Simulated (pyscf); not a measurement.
# Routes from hydrogen (H₂) + vinyl (•HC=CH₂)

Candidate steps break at most two bonds and form at most two. Each was searched with GFN2-xTB (tblite) first. Optimised with ωB97X-D3(BJ)/def2-SVP in PySCF. Energies: ωB97M-D3(BJ)/def2-TZVP, eV, from the separated reactants, doublet surface; ΔG‡ with ideal gas, 1 atm, RRHO with modes under 100 cm⁻¹ raised to 100, one conformer, R ln 2 for chiral ones without a mode under 150 cm⁻¹.

```csv
products,type,ΔE‡,ΔE,ΔG‡ 298 K,ΔG‡ 900 K,ν‡ (cm⁻¹)
H₂C=CH₂ + H•,hydrogen abstraction,0.28,-0.42,0.60,1.31,897i
H₂ + H• + :C=CH₂ [singlet],concerted fragmentation,3.82,+3.59,3.81,4.23,814i
```

Plain bond fissions and candidates not yet searched are not listed, and one of them may be faster. Each barrier is that of the saddle found; lower ones may exist.
